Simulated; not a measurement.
# Zinc-blende HgTe

Level of theory: PBE (PAW).

Numerical settings: plane-wave cutoff 500 eV, 8×10×1 k mesh (along the axes of the cell as run), Fermi–Dirac smearing 0.05 eV, scalar-relativistic PAW data made under PBE.

Cell: relaxed at this level.

| Property | Value |
|---|---|
| surface energy of the (110) face | 0.11 J/m² |
| work function of the (110) face | 4.83 eV |

The slab of 16 atoms is relaxed and unreconstructed.

Spin–orbit coupling is not included; it can shift volumes and moduli of such heavy elements.

Cost on a shared machine: around 70 core-minutes (rough).
